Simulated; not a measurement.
Reactions of `C=C(O)SCF`.

Computed with an electronic-structure code on PBE0-D4/def2-TZVP structures; ΔE is electronic, products minus reactants. CBS: MP2 limit from def2 TZ/QZ plus the TZ coupled-cluster correction, frozen cores. This one scheme is used for every species, atoms too. No spin–orbit coupling; open shells (•) take unrestricted orbitals. Spin–orbit coupling would lower the free atoms: a little for C, F, O, S. Each species was taken in one conformer, which may not be the lowest.

**Question.** Order these by ΔE at CCSD(T)/CBS, lowest first. (An estimate is asked.)
A. `C=C(O)SCF` + `O=CO` → `O=COCF` + `C=C(O)S`
B. `C=C(O)SCF` + `SS` → `C=C(O)SS` + `FCS`
C. `C=C(O)SCF` → 3 C• + F• + 5 H• + O• + S•
D. `C=C(O)SCF` → `CSC1(F)CO1`
E. `C=C(O)SCF` → `[CH]F` + `C=C(O)S`
F. `C=C(O)SCF` + H₂ → `C=C(O)SC` + H–F

**Answer.** F (-103.4 kJ/mol), B (-3.8 kJ/mol), A (+25.7 kJ/mol), D (+49.3 kJ/mol), E (+370.5 kJ/mol), C (+4302.5 kJ/mol).

Largest T1 diagnostic: 0.018, for `[CH]F`.

Wall times of runs on species here: PBE0-D4/def2-TZVP vibrational analysis (8 runs), 0.15 s to 3.5 min each. They ran on 2 to 4 threads of various AMD EPYC and Arm Neoverse processors (where recorded). Some shared hosts; development build.
